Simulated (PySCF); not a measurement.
A species of formula C4H10S has this rotational fingerprint, computed with PBE0/pcSseg-1 in PySCF (dipole) on a GFN2-xTB geometry, gas phase:

- Rotational constants: A = 15950, B = 1335, C = 1279 MHz
- Dipole components: |μa| = 1.74 D, |μb| = 0.24 D, |μc| = 0.80 D
- Inertial defect: -15.10 u·Å²
- κ: -0.99

Problem. Which candidate fits, each taken in the one conformer that was computed?
A. `[CH3:1][CH2:2][CH2:3][CH2:4][SH:5]` with C1–C2–C3–C4 -179°, C2–C3–C4–S5 -179°, C3–C4–S5–H -61°
B. `[CH3:1][S:2][CH:3]([CH3:4])[CH3:5]` with C1–S2–C3–C4 63°

Solution. A. It is CCCCS, a near-prolate asymmetric top. The candidates at the same level (rigid rotor, commonest isotopes):

```tsv
SMILES	A (MHz)	B (MHz)	C (MHz)	μa (D)	μb (D)	μc (D)	Δ (u·Å²)	point group	rotor
CCCCS	15950	1335	1279	1.74	0.24	0.80	-15.10	–	near-prolate asymmetric top
CSC(C)C	5127	2776	2585	1.05	0.00	1.43	-85.10	Cs	asymmetric top
```

`CSC(C)C` has B 108 % too high. No structure here is proved a minimum.

Of two timed runs behind this (PBE0/pcSseg-1 NMR shielding; inputs of 15 atoms), the shorter needed 13 s of wall time and the longer 29 s, on one thread (processor not recorded).
